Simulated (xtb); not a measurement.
xtb input:

```bash
xtb mol.xyz --gfn 1 --sp --chrg 1 --uhf 0
```
mol.xyz:
```
2

N     -0.00000000    -0.00000000    -0.56338698
O      0.00000000     0.00000000     0.49296360
```

Task: What final total energy does it print?

Result: -7.16054 Eh (GFN1-xTB).
